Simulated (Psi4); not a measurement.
Input for Psi4:
```
memory 2 GB

molecule mol {
-2 2
O    -0.023642   -0.727914   -0.024102
C    -0.116951    0.723098    0.023535
C     1.279972   -1.175846   -0.053462
C    -1.537940    1.164040   -0.039947
H     0.532829    1.001199    0.938988
H     0.448597    1.107859   -0.851830
H     1.267538   -2.270327   -0.051974
H     1.820978   -0.828458   -0.954974
H     1.857492   -0.826216    0.825249
H    -1.974054    1.113194    0.991900
H    -1.514731    2.258309   -0.285304
}

set {
  basis def2-svp
  reference uks
}

energy('svwn')
print_variables()
```

Q: What total energy does SVWN/def2-SVP in Psi4 1.11 give?

A: -192.2451 Eh

Q: Predict the number of basis functions from SVWN/def2-SVP.

A: 91

So small a dianion isn't bound in the gas phase: only the compact basis, without diffuse functions, holds its excess charge, so the energy depends on the basis and doesn't describe a stable species.

These values belong to the state on which the SCF converged, which isn't shown to be the lowest.
